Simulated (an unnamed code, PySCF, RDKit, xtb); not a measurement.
# H3NO2: a search for the lowest isomer, part 2 of 2

Given the formula H3NO2 and nothing else, which arrangement of the atoms is the most stable in the gas at 298.15 K, and what are its properties?

xtb, the unnamed code and PySCF; isolated molecules. Earlier steps stand in the parts before.

**13. Frequencies after a tight-binding relaxation (GFN2-xTB)**

Input file start.xyz:

```xyz
6
c758a
N     -1.155516    -0.646745     1.236087
O      0.100231    -0.251436     0.718396
O     -2.152659     0.193646     0.687808
H      0.511245     0.215130     1.459781
H     -1.319842    -1.513887     0.721177
H     -2.374548     0.785352     1.420555
```

Launch:

```bash
$ xtb start.xyz --gfn 2 --ohess tight
```

The log of the run, shortened:

```text
* xtb version 6.7.1
[...]
          :  # basis functions                  15          :
[...]
          :  # electrons                        20          :
[...]
          :  Hamiltonian                  GFN2-xTB          :
[...]
          :  net charge                          0          :
          :  unpaired electrons                  0          :
[...]
   *** convergence criteria satisfied after 9 iterations ***
[...]
   *** GEOMETRY OPTIMIZATION CONVERGED AFTER 8 ITERATIONS ***
[...]
   *** convergence criteria satisfied after 3 iterations ***
[...]
         ::                     SUMMARY                     ::
         :::::::::::::::::::::::::::::::::::::::::::::::::::::
         :: total energy             -12.474914988345 Eh    ::
         :: gradient norm              0.000040877206 Eh/a0 ::
         :: HOMO-LUMO gap              8.440289464244 eV    ::
         ::.................................................::
         :: SCC energy               -12.528130844189 Eh    ::
         :: -> isotropic ES            0.039842749646 Eh    ::
         :: -> anisotropic ES         -0.006507334671 Eh    ::
         :: -> anisotropic XC          0.006460834258 Eh    ::
         :: -> dispersion             -0.001366416592 Eh    ::
         :: repulsion energy           0.053215855844 Eh    ::
         :: add. restraining           0.000000000000 Eh    ::
         :: total charge               0.000000000000 e     ::
         :::::::::::::::::::::::::::::::::::::::::::::::::::::
[...]
        10        2.0000           -0.3979667             -10.8292 (HOMO)
        11                         -0.0877918              -2.3889 (LUMO)
[...]
     #   Z          covCN         q      C6AA      α(0)
     1   7 N        2.680    -0.027    21.771     6.930
     2   8 O        1.715    -0.380    20.449     6.106
     3   8 O        1.715    -0.380    20.449     6.106
     4   1 H        0.805     0.303     0.713     1.326
     5   1 H        0.859     0.182     1.204     1.719
Molecule has the following symmetry elements: (sigma)
It seems to be the Cs point group
     6   1 H        0.805     0.303     0.713     1.326
[...]
          | TOTAL ENERGY              -12.474914988345 Eh   |
          | TOTAL ENTHALPY            -12.428198086248 Eh   |
          | TOTAL FREE ENERGY         -12.458045529302 Eh   |
          | GRADIENT NORM               0.000040890708 Eh/α |
[...]
```

**14. Electronic excitations (TD-PBE0/def2-SVPD)**

An in-house driver calls PySCF's response routines at TD-PBE0/def2-SVPD; it has no typed input.

The log of the run:

```text
coarse grid: 5096 points
cycle   1  E = -206.4072090106  dE =  3.019e-01  |g| = 7.246e-01  |ddm| = 2.521e+00
cycle   2  E = -206.2560074684  dE =  1.512e-01  |g| = 1.165e+00  |ddm| = 1.290e+00
cycle   3  E = -206.5041129386  dE = -2.481e-01  |g| = 7.278e-02  |ddm| = 8.002e-01
cycle   4  E = -206.5050317437  dE = -9.188e-04  |g| = 2.815e-02  |ddm| = 1.227e-01
cycle   5  E = -206.5051989182  dE = -1.672e-04  |g| = 5.571e-03  |ddm| = 4.326e-02
cycle   6  E = -206.5052052529  dE = -6.335e-06  |g| = 5.882e-04  |ddm| = 4.688e-03
final grid: 49528 points
cycle   7  E = -206.5388363753  dE = -9.338e-06  |g| = 8.145e-03  |ddm| = 2.368e-02
cycle   8  E = -206.5388138027  dE =  2.257e-05  |g| = 1.375e-02  |ddm| = 1.644e-02
cycle   9  E = -206.5388486610  dE = -3.486e-05  |g| = 1.884e-04  |ddm| = 9.881e-03
cycle  10  E = -206.5388486666  dE = -5.668e-09  |g| = 1.182e-04  |ddm| = 2.668e-04
cycle  11  E = -206.5388486695  dE = -2.850e-09  |g| = 2.445e-05  |ddm| = 1.860e-04
cycle  12  E = -206.5388486696  dE = -1.311e-10  |g| = 7.397e-06  |ddm| = 2.760e-05
converged SCF energy = -206.5388486696

Static polarisability (au): isotropic 23.558, principal 19.517 22.351 28.806

Singlet excitations
state   eV       nm        f      main configurations
  1   6.5518    189.2   0.00197   H->L 0.99
  2   7.3530    168.6   0.00356   H->L+1 0.94
  3   7.5676    163.8   0.01267   H->L+2 0.97
  4   7.8858    157.2   0.05028   H-1->L 0.91
  5   8.3661    148.2   0.00557   H->L+3 0.48, H-1->L+1 0.25, H-2->L 0.21
  6   8.4713    146.4   0.06228   H->L+3 0.43, H-1->L+1 0.30, H-2->L 0.23
  7   9.0132    137.6   0.00560   H-2->L 0.55, H-1->L+1 0.43
  8   9.0199    137.5   0.00151   H-1->L+2 0.92

Triplet excitations (Tamm-Dancoff, eV): 6.1658 6.8124 7.0485
```

The roots found:

| excited state | energy (eV) | strength |
| --- | --- | --- |
| 1 | 6.552 | 0.0020 |
| 2 | 7.353 | 0.0036 |
| 3 | 7.568 | 0.0127 |
| 4 | 7.886 | 0.0503 |
| 5 | 8.366 | 0.0056 |
| 6 | 8.471 | 0.0623 |
| 7 | 9.013 | 0.0056 |
| 8 | 9.020 | 0.0015 |

**15. NMR shieldings (GIAO PBE0/pcSseg-1)**

An in-house driver calls PySCF's response routines at GIAO PBE0/pcSseg-1; it has no typed input.

The log of the run:

```text
coarse grid: 5096 points
cycle   1  E = -206.5152669528  dE =  3.295e-01  |g| = 7.789e-01  |ddm| = 2.047e+00
cycle   2  E = -206.3782729940  dE =  1.370e-01  |g| = 1.189e+00  |ddm| = 9.623e-01
cycle   3  E = -206.6188795194  dE = -2.406e-01  |g| = 9.299e-02  |ddm| = 6.002e-01
cycle   4  E = -206.6203409272  dE = -1.461e-03  |g| = 3.533e-02  |ddm| = 7.381e-02
cycle   5  E = -206.6205838044  dE = -2.429e-04  |g| = 4.719e-03  |ddm| = 2.325e-02
cycle   6  E = -206.6205877712  dE = -3.967e-06  |g| = 4.805e-04  |ddm| = 3.505e-03
final grid: 49528 points
cycle   7  E = -206.6549837885  dE = -9.090e-06  |g| = 8.724e-03  |ddm| = 1.191e-02
cycle   8  E = -206.6549611170  dE =  2.267e-05  |g| = 1.435e-02  |ddm| = 1.067e-02
cycle   9  E = -206.6549968642  dE = -3.575e-05  |g| = 1.602e-04  |ddm| = 6.703e-03
cycle  10  E = -206.6549968690  dE = -4.804e-09  |g| = 8.496e-05  |ddm| = 1.720e-04
cycle  11  E = -206.6549968703  dE = -1.275e-09  |g| = 2.268e-05  |ddm| = 6.375e-05
cycle  12  E = -206.6549968704  dE = -1.128e-10  |g| = 3.416e-06  |ddm| = 2.058e-05
converged SCF energy = -206.6549968704

GIAO shielding tensors (ppm)
atom      isotropic    diamagn.    paramagn.     s11        s22        s33       span
  0 N       22.100     300.436    -278.335    -61.522     55.766     72.057    133.579
  1 O      159.233     387.908    -228.676      9.683    181.910    286.105    276.422
  2 O      159.231     386.034    -226.803      9.683    181.914    286.095    276.412
  3 H       27.030      31.172      -4.142     21.814     24.433     34.843     13.029
  4 H       24.197      27.683      -3.486     16.906     27.137     28.549     11.643
  5 H       27.030      30.152      -3.121     21.814     24.433     34.843     13.029
```

Isotropic shieldings, averaged over atoms that the bond graph makes equivalent (absolute, not shifts):

| atoms | shielding (ppm) |
| --- | --- |
| N1 | 22.1 |
| O2, O3 | 159.2 |
| H4, H6 | 27.03 |
| H5 | 24.20 |

**16. The cation at the same geometry (PBE0/def2-TZVPD)**

Input file input.yaml:

```yaml
crystal:
  periodic: [false, false, false]
  atoms:
    - {symbol: "N", position_ang: [-1.155516, -0.646745, 1.236087]}
    - {symbol: O, position_ang: [0.100231, -0.251436, 0.718396]}
    - {symbol: O, position_ang: [-2.152659, 0.193646, 0.687808]}
    - {symbol: H, position_ang: [0.511245, 0.215130, 1.459781]}
    - {symbol: H, position_ang: [-1.319842, -1.513887, 0.721177]}
    - {symbol: H, position_ang: [-2.374548, 0.785352, 1.420555]}
basis:
  gaussian:
    orbitals: def2-TZVPD
total_charge: 1
magnetization:
  spin_polarized: true
  initial_magnetization: 1
hamiltonian:
  xc: {name: PBE0}
```

Launch:

```bash
$ dft run input.yaml --threads 1 --pin off --max-ram 2610MiB --events-out events.jsonl --progress --plain --runs-dir runs
```

The log of the run:

```text
Warning: RAYON_NUM_THREADS=1 ignored (pool sized by the plan → 1); use --threads N
[... 2 set-up lines as earlier in the session ...]
  parameter a = 0.25
  parameter kappa = 0.804
  parameter beta = 0.06672455060314922
  exchange = (1 - a)*pbe_x(kappa = kappa, mu = beta*pi^2/3) + a*exact_x
  correlation = pbe_c(beta = beta)
700 factors; their error is unknown
mean field evaluation 1: about -5607.5019 eV, gradient 5.3e1 eV
mean field evaluation 2: about -5594.7645 eV, gradient 7.9e1 eV
mean field evaluation 4: about -5616.1270 eV, gradient 3.3e0 eV
mean field evaluation 8: about -5616.1739 eV, gradient 7.7e-2 eV
mean field evaluation 16: about -5616.1805 eV, gradient 3.6e-4 eV
mean field -5616.18053966 eV, -206.3908280485 hartree, gradient 4.0e-5 eV, S^2 0.756253; 2 other end points of the search recorded, 0 dependent functions left out
reference -5616.18057091 eV, -206.3908291971 hartree; 13, 12 occupied and 131, 132 virtual orbitals, 700 factors
Total energy: -5616.18057091 eV, -206.3908291971 hartree
```

It took 12 s on 1 thread of Intel Xeon at 2.50GHz (Skylake/Cascade Lake), shared host.

Difference from the parent: 10.30 eV.

**17. The anion at the same geometry (PBE0/def2-TZVPD)**

Edit input.yaml of step 16 so:

```diff
@@ -12,3 +12,3 @@
     orbitals: def2-TZVPD
-total_charge: 1
+total_charge: -1
 magnetization:
@@ -18 +18,3 @@
   xc: {name: PBE0}
+scf:
+  lower_state_search: "off"
```

Launch:

```bash
$ dft run input.yaml --threads 1 --pin off --max-ram 2610MiB --events-out events.jsonl --progress --plain --runs-dir runs
```

The log of the run, shortened:

```text
Warning: RAYON_NUM_THREADS=1 ignored (pool sized by the plan → 1); use --threads N
[... 2 set-up lines as earlier in the session ...]
[...]
700 factors; their error is unknown
[...]
a density is far from that of the atoms, so the factors are made again for it
1023 factors; integrals over basis functions are off by at most 1.0e-3 eV
mean field -5625.26507332 eV, -206.7246785031 hartree, gradient 3.1e-6 eV, S^2 0.750323; 0 other end points of the search recorded, 0 dependent functions left out
reference -5625.26510369 eV, -206.7246796190 hartree; 14, 13 occupied and 130, 131 virtual orbitals, 1023 factors
Total energy: -5625.26510369 eV, -206.7246796190 hartree
Checks for a lower state left out: stability, starts, cluster_reference, orbital_swaps, neighbouring_geometries, increment
```

Run time: 12 s. Hardware: 1 thread of Intel Xeon at 2.50GHz (Skylake/Cascade Lake), shared host.

Parent less the species with the added electron: -1.22 eV. The extra electron isn't bound at this geometry, so the number measures the basis, not the molecule.

**18. The triplet at the same geometry (PBE0/def2-TZVPD)**

Input file input.yaml:

```yaml
crystal:
  periodic: [false, false, false]
  atoms:
    - {symbol: N, position_ang: [-1.155516, -0.646745, 1.236087]}
    - {symbol: O, position_ang: [0.100231, -0.251436, 0.718396]}
    - {symbol: O, position_ang: [-2.152659, 0.193646, 0.687808]}
    - {symbol: H, position_ang: [0.511245, 0.215130, 1.459781]}
    - {symbol: H, position_ang: [-1.319842, -1.513887, 0.721177]}
    - {symbol: H, position_ang: [-2.374548, 0.785352, 1.420555]}
basis:
  gaussian:
    orbitals: def2-TZVPD
hamiltonian:
  xc: pbe0
magnetization:
  spin_polarized: true
  initial_magnetization: 2
```

Launch:

```bash
$ dft run input.yaml --threads 1 --pin off --max-ram 2610MiB --events-out events.jsonl --progress --plain --runs-dir runs
```

The log of the run, shortened:

```text
Warning: RAYON_NUM_THREADS=1 ignored (pool sized by the plan → 1); use --threads N
[... 7 set-up lines as earlier in the session ...]
700 factors; their error is unknown
mean field evaluation 1: about -5615.0192 eV, gradient 3.8e1 eV
mean field evaluation 2: about -5603.5802 eV, gradient 6.8e1 eV
mean field evaluation 4: about -5620.1718 eV, gradient 6.1e0 eV
mean field evaluation 8: about -5620.3960 eV, gradient 1.9e-1 eV
mean field evaluation 16: about -5620.4032 eV, gradient 2.6e-3 eV
mean field evaluation 32: about -5620.2892 eV, gradient 1.4e0 eV
mean field -5620.40319998 eV, -206.5460079533 hartree, gradient 3.7e-5 eV, S^2 2.006576; 4 other end points of the search recorded, 0 dependent functions left out
reference -5620.40323258 eV, -206.5460091512 hartree; 14, 12 occupied and 130, 132 virtual orbitals, 700 factors
Total energy: -5620.40323258 eV, -206.5460091512 hartree
```

Run time: 16 s. Hardware: 1 thread of Intel Xeon at 2.50GHz (Skylake/Cascade Lake), shared host.

It lies 6.08 eV above the singlet.

**19. Stability of the closed-shell solution (PBE0/def2-SVP)**

Input file input.py:

```python
from pyscf import gto, dft

mol = gto.M(
    atom=[
    ('N', (-1.155516, -0.646745, 1.236087)),
    ('O', (0.100231, -0.251436, 0.718396)),
    ('O', (-2.152659, 0.193646, 0.687808)),
    ('H', (0.511245, 0.215130, 1.459781)),
    ('H', (-1.319842, -1.513887, 0.721177)),
    ('H', (-2.374548, 0.785352, 1.420555)),
],
    spin=0,
    charge=0,
    basis='def2-svp',
    max_memory=1860,
    verbose=3,
)

calc0 = dft.RKS(mol)
calc0.xc = 'pbe0'
calc0 = calc0.density_fit(auxbasis='def2-universal-jkfit')
calc0.max_cycle = 100
calc0.grids.level = 3
calc0.kernel()
if not calc0.converged:
    calc0 = calc0.newton().run(calc0.mo_coeff, calc0.mo_occ)

e_tot = calc0.e_tot
print('E(%s) = %.9f' % ('PBE0', e_tot))
mo_i, mo_e, stable_i, stable_e = calc0.stability(internal=True, external=True, return_status=True)
print('stable: internal', stable_i, 'external', stable_e)
```

Launch:

```bash
$ OMP_NUM_THREADS=1 python input.py
```

The log of the run:

```text
converged SCF energy = -206.511662857467
E(PBE0) = -206.511662857
<class 'pyscf.df.df_jk.DFRKS'> wavefunction is stable in the internal stability analysis
<class 'pyscf.df.df_jk.DFRKS'> wavefunction is stable in the real -> complex stability analysis
<class 'pyscf.df.df_jk.DFRKS'> wavefunction is stable in the RHF/RKS -> UHF/UKS stability analysis
stable: internal True external True
```

**20. Summary of results**

The summary covers parts 1 to 2.

```
                                                        quantity                                                                  value
                                          lowest structure found                                                       ONO, singlet, Cs
                                                   next finalist                                 ONO, singlet, 1.0 kcal/mol higher in G
                       share at equilibrium, among the finalists                                                                 83.5 %
                                                          funnel  7 starts, 5 minima at GFN2-xTB, 6 screening runs, 3 relaxed, 3 ranked
harmonic wavenumbers, lowest and highest (B3LYP-D3(BJ)/def2-SVP)                                                      305 and 3787 cm⁻¹
                             rotational constants, same geometry                                             1.661, 0.3451, 0.3098 cm⁻¹
                                 dipole moment (PBE0/def2-TZVPD)                                                                 1.65 D
                                   HOMO energy (PBE0/def2-TZVPD)                                                               -7.55 eV
                                   LUMO energy (PBE0/def2-TZVPD)                                                                0.13 eV
                                 HOMO–LUMO gap (PBE0/def2-TZVPD)                                                                7.68 eV
                           lowest excitation (TD-PBE0/def2-SVPD)                                                    6.55 eV (f = 0.002)
                    strongest of the states computed, same level                                                    8.47 eV (f = 0.062)
             lowest triplet excitation, same level, Tamm-Dancoff                                                                6.17 eV
                                      vertical ionisation energy                                                               10.30 eV
                                      vertical electron affinity                     -1.22 eV (unbound: the value depends on the basis)
                                   vertical triplet less singlet                                                               +6.08 eV
```

**Reading.** The search ends on `ONO`. The next finalist is drawn with the same bonds. At 1.0 kcal/mol the two aren't resolved. GFN2-xTB, HF/STO-3G, r2SCAN-D4/def2-SVP, B3LYP-D3(BJ)/def2-SVP, HF/def2-TZVPP and MP2/def2-TZVPP already put its bonding pattern lowest among the structures in one piece. Lowest found is not proven lowest: the search is finite, and each finalist counts with one conformer. Patterns outside the rules of the enumeration were met only by chance.
